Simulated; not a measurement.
Input file:

```yaml
crystal:
  periodic: [false, false, false]
  atoms:
    - {symbol: C, position_ang: [0.000000, 0.000000, 0.247733]}
    - {symbol: Be, position_ang: [0.000000, 0.000000, -1.376467]}
    - {symbol: H, position_ang: [0.000000, 0.000000, 1.128733]}
basis:
  gaussian: {orbitals: 6-31G}
magnetization: {spin_polarized: true, initial_magnetization: 1}
hamiltonian: {xc: {name: CAM-B3LYP}}
```

```sh
$ dft run in.yaml --threads 1 --pin off --events-out ev --progress --plain --max-ram 2393MiB
```

Q: Roughly how long does this take on 1 thread of AMD EPYC 7B13, shared host, and how much host memory?

A: 1.3 s wall and 0.09 GiB.

```
  # Exact exchange under (alpha + beta erf(omega r))/r, Becke's under what is left of 1/r.
284 factors; integrals over basis functions are off by at most 2.4e-4 eV
108 factors; integrals over basis functions are off by at most 3.9e-5 eV
mean field evaluation 1: about -1438.6547 eV, gradient 3.0e1 eV
mean field evaluation 2: about -1420.4894 eV, gradient 4.9e1 eV
mean field evaluation 4: about -1445.4372 eV, gradient 2.2e0 eV
mean field evaluation 8: about -1445.4924 eV, gradient 1.8e-1 eV
mean field evaluation 16: about -1445.4971 eV, gradient 2.8e-4 eV
mean field evaluation 32: about -1446.7619 eV, gradient 2.8e-4 eV
mean field -1446.76190785 eV, -53.1675194632 hartree, gradient 5.9e-6 eV, S^2 1.753389; 4 other end points of the search recorded, 0 dependent functions left out
reference -1446.76198973 eV, -53.1675224720 hartree; 6, 5 occupied and 14, 15 virtual orbitals, 284 factors
Total energy: -1446.76198973 eV, -53.1675224720 hartree
```
